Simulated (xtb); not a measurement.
xtb was given this input, a single point on dimethylammonium with two more electrons removed (charge +3), at the geometry of the +1 cation:
```
$ xtb mol.xyz --gfn 1 --chrg 3 --uhf 0 --json

# file mol.xyz
11

C     -0.02333821    -0.27178422     1.23058526
N      0.03459018     0.54534707     0.00080941
C     -0.01095720    -0.26891545    -1.23138777
H      0.81917921    -0.96023702     1.25829085
H      0.01259112     0.36354745     2.11314052
H     -0.94632669    -0.84824181     1.24954279
H      0.89993071     1.10048027     0.00580798
H      0.83180433    -0.95731169    -1.25222260
H      0.03383921     0.36847078    -2.11205406
H     -0.93370156    -0.84531649    -1.26097066
H     -0.75367517     1.20537707    -0.00238562
```

### Question
Predict the HOMO-LUMO gap from xtb with GFN1-xTB.

### Answer
0.02 eV. Electronic smearing fills the two frontier levels fractionally (1.21 and 0.79 electrons), so this is not a pure closed-shell singlet, and the energy and charges below belong to the same smeared state. This run alone doesn't show whether a triplet lies lower.

### Question
What is the computed total energy (GFN1-xTB)?

### Answer
-9.3471 Eh

### Question
What are the computed Mulliken charges in atom order (GFN1-xTB)?

### Answer
C1 0.16, N2 -0.15, C3 0.16, H4 0.32, H5 0.35, H6 0.32, H7 0.43, H8 0.32, H9 0.35, H10 0.32, H11 0.43
